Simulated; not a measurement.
# A rate constant, worked out

An elementary step of CH$_{3}$S, doublet (CH₃S ([CH3][S]) → CH₃S ([CH2][SH]); H–C broken or loosened, H–S formed or tightened). The start structure is the reactant molecule, and the electronic barrier above it is 1.743 eV by CCSD(T) at an estimated basis limit (MP2 extrapolated from triple and quadruple zeta, plus CCSD(T) − MP2 in triple zeta). Program: an electronic-structure code. Basis: def2-TZVPP and def2-QZVPP. Cores are frozen in the correlated methods; orbitals are unrestricted. Extrapolation: Hartree–Fock as exp(−7.88 √X), correlation as X^−2.97. Harmonic wavenumbers at PBE0-D4/def2-TZVP, in cm⁻¹:

Start: 578, 744, 861, 1325, 1366, 1464, 3031, 3109, 3134.

Saddle: 1556i, 432, 648, 820, 932, 1404, 2208, 3140, 3268.

Task: Work out the transition-state-theory rate constant at 400 K from these numbers alone (harmonic vibrations; rotation, path degeneracy and anharmonicity left out), and the Wigner tunnelling factor. Use 1 cm⁻¹ = 1.2398 × 10⁻⁴ eV and k_B = 8.617 × 10⁻⁵ eV/K.

Result: Zero-point energies, half the sums: start 15612/2 cm⁻¹ = 0.9678 eV; saddle, real modes only, 12852/2 cm⁻¹ = 0.7967 eV.
Barrier with zero-point energy: 1.743 + 0.7967 − 0.9678 = 1.5719 eV.
k_BT = 0.03447 eV, so the barrier is 45.60 k_BT.
Vibrational partition functions from the zero-point level, ln q = −Σ ln(1 − exp(−hν/k_BT)): start 0.272, saddle 0.436.
k = (k_BT/h) exp(ln q‡ − ln q) exp(−E0/k_BT), with log₁₀(k_BT/h in s⁻¹) = 12.92: log₁₀ k = 12.92 + (0.164 − 45.60)/2.3026 = -6.81, so k ≈ 2 × 10^(-7) s⁻¹.
Wigner factor: 1 + (hν‡/k_BT)²/24 = 1 + (5.60)²/24 = 2.31, too large for this simple formula to be trusted. A change of 1 kcal/mol (0.043 eV) in the barrier would change k by a factor of 3.5 at this temperature.

T1 diagnostic: at most 0.020. ⟨S²⟩ of the unrestricted Hartree–Fock references: 0.76 to 0.81 (a pure state has 0.75). The unrestricted reference is spin-contaminated, which hurts MP2 most.

Labels in which every atom is bracketed show which atoms are joined, not bond orders.

For scale, one of the runs: CCSD(T)/def2-TZVPP, 115 basis functions, launched by `dft run in.yaml --threads 2 --pin off --events-out ev --progress --plain --max-ram 4352MiB`. The run took 12 s on 2 CPU threads of an Arm Neoverse V1 (shared host), with 0.89 GiB of host memory at its peak.
